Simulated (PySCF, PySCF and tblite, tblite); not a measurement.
**Furan, 2,5-dihydro- (C4H6O): conformers and averaged spectra**

Aim: find the conformers of Furan, 2,5-dihydro- (C4H6O) (`C1=CCOC1`), weigh them, and average their properties.

Programs: PySCF 2.14.0 with density-fitted response routines of our own, and tblite 0.8.0. All values are computed, except where a source is named. Atoms count from 0 throughout.

## (1) The starting structure

11 atoms, charge 0, multiplicity 1; geometry from: MMFF94s geometry.

Bonds of the start (Å): C0–C1 1.33, C0–C4 1.49, C0–H5 1.07, C1–C2 1.46, C1–H6 1.08, C2–H7 1.10, C2–H8 1.10, C2–O3 1.44, C4–H10 1.10, C4–H9 1.09, O3–C4 1.45.

## (2) GFN2-xTB relaxation, conformer 1

Job settings and geometry (Å):

```
{"job": {"xc": "GFN2-xTB", "basis": "xTB", "kind": "relax"}, "charge": 0, "multiplicity": 1}
C      0.541500    -0.897200     0.369900
C      1.071600     0.251000    -0.056900
C      0.021300     1.184900    -0.459900
O     -1.230100     0.501400    -0.259900
C     -0.943800    -0.816800     0.278300
H      1.068700    -1.756700     0.728500
H      2.133300     0.469100    -0.086800
H      0.020900     2.103900     0.146500
H      0.097600     1.449200    -1.520300
H     -1.427300    -0.919400     1.252300
H     -1.348200    -1.566700    -0.417500
```

The run is started by

```
$ OMP_NUM_THREADS=1 python ens_run.py task.json out
```

The driver reads the study from task.json and runs its stages one after another.

Output:

```text
step      E/eV     max force
  0    -425.85725    1.669
  1    -425.89689    1.021
  2    -425.90450    0.437
  3    -425.90737    0.142
  4    -425.90898    0.142
  5    -425.91127    0.179
  6    -425.91190    0.092
  7    -425.91220    0.035
  8    -425.91220    0.035
  9    -425.91229    0.031
 10    -425.91248    0.039
 11    -425.91251    0.029
 12    -425.91255    0.021
 13    -425.91260    0.012
 14    -425.91261    0.010
 15    -425.91262    0.005
 16    -425.91262    0.003
```

Gain 0.055 eV; displacement 0.02 Å root mean square.

## (3) Shieldings, conformer 1: B3LYP/pcSseg-1 in tetrahydrofuran

Job settings and geometry (Å):

```
{"job": {"xc": "B3LYP", "basis": "pcSseg-1", "solvent": "tetrahydrofuran", "kind": "nmr", "pop": true}, "charge": 0, "multiplicity": 1}
C      0.550311    -0.896317     0.370935
C      1.090808     0.234873    -0.043950
C      0.010370     1.183324    -0.461569
O     -1.209087     0.488047    -0.248333
C     -0.940671    -0.806917     0.268372
H      1.043753    -1.777095     0.735622
H      2.130340     0.496727    -0.098642
H      0.017867     2.105797     0.136588
H      0.094106     1.463047    -1.521499
H     -1.428895    -0.921778     1.246842
H     -1.353478    -1.567037    -0.410328
```

Output:

```text
coarse grid: 9152 points
cycle   1  E = -231.0825137135  dE =  7.098e-01  |g| = 5.937e-01  |ddm| = 2.927e+00
cycle   2  E = -231.0171455698  dE =  6.537e-02  |g| = 8.574e-01  |ddm| = 1.058e+00
cycle   3  E = -231.1478401070  dE = -1.307e-01  |g| = 7.950e-02  |ddm| = 6.622e-01
cycle   4  E = -231.1489276836  dE = -1.088e-03  |g| = 2.913e-02  |ddm| = 6.746e-02
cycle   5  E = -231.1491314543  dE = -2.038e-04  |g| = 4.875e-03  |ddm| = 2.582e-02
cycle   6  E = -231.1491362372  dE = -4.783e-06  |g| = 2.343e-04  |ddm| = 3.965e-03
final grid: 88272 points
cycle   7  E = -231.2005829316  dE = -2.397e-05  |g| = 6.023e-03  |ddm| = 1.815e-02
cycle   8  E = -231.2005772295  dE =  5.702e-06  |g| = 8.229e-03  |ddm| = 8.722e-03
cycle   9  E = -231.2005907176  dE = -1.349e-05  |g| = 8.835e-04  |ddm| = 4.896e-03
cycle  10  E = -231.2005908663  dE = -1.487e-07  |g| = 1.112e-04  |ddm| = 7.217e-04
cycle  11  E = -231.2005908687  dE = -2.319e-09  |g| = 1.715e-05  |ddm| = 8.197e-05
cycle  12  E = -231.2005908687  dE = -4.712e-11  |g| = 6.086e-06  |ddm| = 1.582e-05
converged SCF energy = -231.2005908687

GIAO shielding tensors (ppm)
atom      isotropic    diamagn.    paramagn.     s11        s22        s33       span
  0 C       47.409     255.283    -207.874    -60.343     65.171    137.398    197.742
  1 C       47.429     255.282    -207.854    -60.329     65.200    137.416    197.745
  2 C       98.184     243.909    -145.725     58.201     89.938    146.413     88.212
  3 O      309.787     398.136     -88.349    228.351    302.261    398.748    170.397
  4 C       98.174     243.912    -145.737     58.203     89.919    146.401     88.199
  5 H       25.737      31.240      -5.503     24.214     25.310     27.687      3.472
  6 H       25.738      31.240      -5.502     24.214     25.311     27.689      3.475
  7 H       26.654      28.532      -1.878     22.646     25.523     31.792      9.146
  8 H       26.653      28.527      -1.874     22.647     25.521     31.791      9.144
  9 H       26.652      28.533      -1.880     22.646     25.521     31.790      9.144
 10 H       26.652      28.529      -1.877     22.647     25.519     31.790      9.143
```

Wall time 7.5 s (1 thread of Arm Neoverse V1, shared host); peak memory 0.56 GiB.

Key values: HOMO -6.49 eV, LUMO 0.24 eV; dipole 2.06 D.

## (4) Single-point energy, conformer 1: B3LYP/def2-TZVP in tetrahydrofuran

The job, as its differences from that of step 3:

```diff
@@ -1,2 +1,2 @@
-{"job": {"xc": "B3LYP", "basis": "pcSseg-1", "solvent": "tetrahydrofuran", "kind": "nmr", "pop": true}, "charge": 0, "multiplicity": 1}
+{"job": {"xc": "B3LYP", "basis": "def2-TZVP", "solvent": "tetrahydrofuran", "kind": "sp"}, "charge": 0, "multiplicity": 1}
 C      0.550311    -0.896317     0.370935
```

Output:

```text
coarse grid: 9152 points
cycle   1  E = -231.2470526407  dE =  7.005e-01  |g| = 6.192e-01  |ddm| = 2.462e+00
cycle   2  E = -231.1543682222  dE =  9.268e-02  |g| = 9.528e-01  |ddm| = 1.215e+00
cycle   3  E = -231.3183590319  dE = -1.640e-01  |g| = 9.169e-02  |ddm| = 8.406e-01
cycle   4  E = -231.3197049462  dE = -1.346e-03  |g| = 3.733e-02  |ddm| = 7.339e-02
cycle   5  E = -231.3200328677  dE = -3.279e-04  |g| = 6.878e-03  |ddm| = 2.802e-02
cycle   6  E = -231.3200424931  dE = -9.625e-06  |g| = 3.830e-04  |ddm| = 5.175e-03
final grid: 88272 points
cycle   7  E = -231.3153557456  dE = -4.559e-05  |g| = 6.207e-03  |ddm| = 4.453e-02
cycle   8  E = -231.3153495603  dE =  6.185e-06  |g| = 8.450e-03  |ddm| = 8.483e-03
cycle   9  E = -231.3153637179  dE = -1.416e-05  |g| = 9.978e-04  |ddm| = 4.679e-03
cycle  10  E = -231.3153638851  dE = -1.672e-07  |g| = 2.656e-04  |ddm| = 9.125e-04
cycle  11  E = -231.3153638994  dE = -1.429e-08  |g| = 3.545e-05  |ddm| = 2.124e-04
cycle  12  E = -231.3153638996  dE = -2.410e-10  |g| = 5.840e-06  |ddm| = 3.176e-05
converged SCF energy = -231.3153638996
```

It took 6.7 s on 1 thread of Arm Neoverse V1, shared host; peak memory 0.72 GiB.

This run: HOMO -6.51 eV, LUMO 0.20 eV; dipole 2.00 D.

## (5) Couplings, conformer 1: B3LYP/pcJ-1

The job, as its differences from that of step 4:

```diff
@@ -1,2 +1,2 @@
-{"job": {"xc": "B3LYP", "basis": "def2-TZVP", "solvent": "tetrahydrofuran", "kind": "sp"}, "charge": 0, "multiplicity": 1}
+{"job": {"xc": "B3LYP", "basis": "pcJ-1", "kind": "j"}, "charge": 0, "multiplicity": 1}
 C      0.550311    -0.896317     0.370935
```

Output:

```text
coarse grid: 9152 points
cycle   1  E = -231.1044393172  dE =  6.894e-01  |g| = 6.170e-01  |ddm| = 2.736e+00
cycle   2  E = -231.0190676844  dE =  8.537e-02  |g| = 9.347e-01  |ddm| = 1.263e+00
cycle   3  E = -231.1749017805  dE = -1.558e-01  |g| = 8.979e-02  |ddm| = 8.253e-01
cycle   4  E = -231.1761303744  dE = -1.229e-03  |g| = 3.985e-02  |ddm| = 8.089e-02
cycle   5  E = -231.1765001343  dE = -3.698e-04  |g| = 6.528e-03  |ddm| = 3.528e-02
cycle   6  E = -231.1765082358  dE = -8.101e-06  |g| = 3.023e-04  |ddm| = 5.469e-03
final grid: 88272 points
cycle   7  E = -231.2283099058  dE = -1.093e-04  |g| = 6.543e-03  |ddm| = 1.652e-02
cycle   8  E = -231.2283035159  dE =  6.390e-06  |g| = 8.611e-03  |ddm| = 9.061e-03
cycle   9  E = -231.2283180040  dE = -1.449e-05  |g| = 1.042e-03  |ddm| = 5.353e-03
cycle  10  E = -231.2283181288  dE = -1.247e-07  |g| = 6.042e-04  |ddm| = 1.242e-03
cycle  11  E = -231.2283182005  dE = -7.175e-08  |g| = 2.528e-05  |ddm| = 4.552e-04
cycle  12  E = -231.2283182006  dE = -7.611e-11  |g| = 1.354e-05  |ddm| = 2.720e-05
converged SCF energy = -231.2283182006

Indirect spin-spin couplings (Hz)
  i      j    bonds     total        FC       PSO       DSO        SD
  0 C    1 C    1     77.949    87.149    -9.409     0.209         -
  0 C    2 C    2      3.524     3.662    -0.133    -0.005         -
  0 C    3 O    2      1.082     0.713     0.362     0.008         -
  0 C    4 C    1     39.585    41.150    -1.806     0.241         -
  0 C    5 H    1    174.787   173.822     0.129     0.836         -
  0 C    6 H    2      3.948     5.490    -0.975    -0.566         -
  0 C    7 H    3      5.336     5.535     0.222    -0.422         -
  0 C    8 H    3      5.347     5.546     0.223    -0.422         -
  0 C    9 H    2     -4.538    -4.419     0.011    -0.130         -
  0 C   10 H    2     -4.546    -4.427     0.011    -0.130         -
  1 C    2 C    1     39.597    41.162    -1.806     0.241         -
  1 C    3 O    2      1.083     0.714     0.362     0.008         -
  1 C    4 C    2      3.526     3.664    -0.133    -0.005         -
  1 C    5 H    2      3.952     5.494    -0.975    -0.566         -
  1 C    6 H    1    174.777   173.813     0.129     0.836         -
  1 C    7 H    2     -4.543    -4.424     0.011    -0.130         -
  1 C    8 H    2     -4.540    -4.421     0.011    -0.131         -
  1 C    9 H    3      5.332     5.532     0.222    -0.422         -
  1 C   10 H    3      5.347     5.546     0.223    -0.422         -
  2 C    3 O    1     24.047    24.635    -0.462    -0.126         -
  2 C    4 C    2      1.454     1.915    -0.430    -0.031         -
  2 C    5 H    3      9.491     9.519     0.537    -0.565         -
  2 C    6 H    2     12.920    13.098     0.100    -0.278         -
  2 C    7 H    1    151.507   150.542    -0.001     0.966         -
  2 C    8 H    1    151.558   150.594    -0.002     0.966         -
  2 C    9 H    3      0.834     0.947     0.351    -0.465         -
  2 C   10 H    3      0.869     0.982     0.353    -0.466         -
  3 O    4 C    1     24.059    24.645    -0.460    -0.126         -
  3 O    5 H    3     -1.828    -1.799    -0.346     0.318         -
  3 O    6 H    3     -1.828    -1.799    -0.346     0.318         -
  3 O    7 H    2     -9.691    -9.203    -0.585     0.096         -
  3 O    8 H    2     -9.721    -9.232    -0.585     0.096         -
  3 O    9 H    2     -9.702    -9.214    -0.585     0.096         -
  3 O   10 H    2     -9.721    -9.232    -0.585     0.096         -
  4 C    5 H    2     12.917    13.095     0.100    -0.278         -
  4 C    6 H    3      9.492     9.520     0.537    -0.565         -
  4 C    7 H    3      0.831     0.944     0.351    -0.465         -
  4 C    8 H    3      0.872     0.986     0.353    -0.466         -
  4 C    9 H    1    151.539   150.574    -0.001     0.966         -
  4 C   10 H    1    151.552   150.587    -0.001     0.966         -
  5 H    6 H    3      7.049     7.408     0.912    -1.271         -
  5 H    7 H    4     -3.328    -3.169     1.849    -2.007         -
  5 H    8 H    4     -3.321    -3.163     1.850    -2.008         -
  5 H    9 H    3      2.282     2.357     0.856    -0.931         -
  5 H   10 H    3      2.286     2.361     0.854    -0.929         -
  6 H    7 H    3      2.281     2.357     0.857    -0.932         -
  6 H    8 H    3      2.286     2.361     0.855    -0.930         -
  6 H    9 H    4     -3.328    -3.170     1.849    -2.007         -
  6 H   10 H    4     -3.321    -3.163     1.849    -2.008         -
  7 H    8 H    2    -14.551   -14.602     2.224    -2.173         -
  7 H    9 H    4      6.129     6.307     1.007    -1.186         -
  7 H   10 H    4      9.527     9.681     2.265    -2.419         -
  8 H    9 H    4      9.524     9.677     2.265    -2.419         -
  8 H   10 H    4      6.082     6.261     1.013    -1.192         -
  9 H   10 H    2    -14.554   -14.605     2.223    -2.172         -
```

Run time: 13 s. Hardware: 1 thread of Arm Neoverse V1, shared host; peak memory 0.82 GiB.

In short: HOMO -6.50 eV, LUMO 0.13 eV; dipole 1.75 D.

## (6) Excited states, conformer 1: CAM-B3LYP/def2-SVPD in tetrahydrofuran

The job, as its differences from that of step 5:

```diff
@@ -1,2 +1,2 @@
-{"job": {"xc": "B3LYP", "basis": "pcJ-1", "kind": "j"}, "charge": 0, "multiplicity": 1}
+{"job": {"xc": "CAM-B3LYP", "basis": "def2-SVPD", "nstates": 6, "ntriplets": 0, "solvent": "tetrahydrofuran", "kind": "uv"}, "charge": 0, "multiplicity": 1}
 C      0.550311    -0.896317     0.370935
```

Output:

```text
coarse grid: 9152 points
cycle   1  E = -230.8406873119  dE =  8.402e-01  |g| = 5.363e-01  |ddm| = 4.993e+00
cycle   2  E = -230.8199399255  dE =  2.075e-02  |g| = 6.657e-01  |ddm| = 1.227e+00
cycle   3  E = -230.8985113576  dE = -7.857e-02  |g| = 4.733e-02  |ddm| = 5.802e-01
cycle   4  E = -230.8989261178  dE = -4.148e-04  |g| = 1.878e-02  |ddm| = 9.806e-02
cycle   5  E = -230.8990152056  dE = -8.909e-05  |g| = 4.103e-03  |ddm| = 3.526e-02
cycle   6  E = -230.8990195750  dE = -4.369e-06  |g| = 2.818e-04  |ddm| = 8.667e-03
final grid: 88272 points
cycle   7  E = -230.9505834606  dE = -2.509e-05  |g| = 3.093e-03  |ddm| = 6.521e-02
cycle   8  E = -230.9505835376  dE = -7.694e-08  |g| = 3.293e-03  |ddm| = 1.094e-02
cycle   9  E = -230.9505856620  dE = -2.124e-06  |g| = 3.973e-04  |ddm| = 3.879e-03
cycle  10  E = -230.9505856906  dE = -2.864e-08  |g| = 1.455e-04  |ddm| = 5.743e-04
cycle  11  E = -230.9505856954  dE = -4.823e-09  |g| = 1.008e-05  |ddm| = 2.684e-04
cycle  12  E = -230.9505856955  dE = -5.070e-11  |g| = 3.214e-06  |ddm| = 3.377e-05
converged SCF energy = -230.9505856955

Static polarisability (au): isotropic 61.765, principal 49.060 58.008 78.228

Singlet excitations
state   eV       nm        f      main configurations
  1   6.4461    192.3   0.17807   H->L+1 0.96
  2   6.5555    189.1   0.00139   H->L 0.93
  3   7.4687    166.0   0.02030   H->L+3 0.65, H-1->L 0.23
  4   7.5901    163.3   0.00000   H->L+2 0.97
  5   7.9000    156.9   0.05181   H->L+4 0.83
  6   8.0060    154.9   0.18362   H-1->L+1 0.95
```

Wall time 12 s (1 thread of Arm Neoverse V1, shared host); peak memory 0.74 GiB.

In short: HOMO -8.14 eV, LUMO 1.53 eV; dipole 2.14 D; S1 6.45 eV.

[end of part 1 of 2]
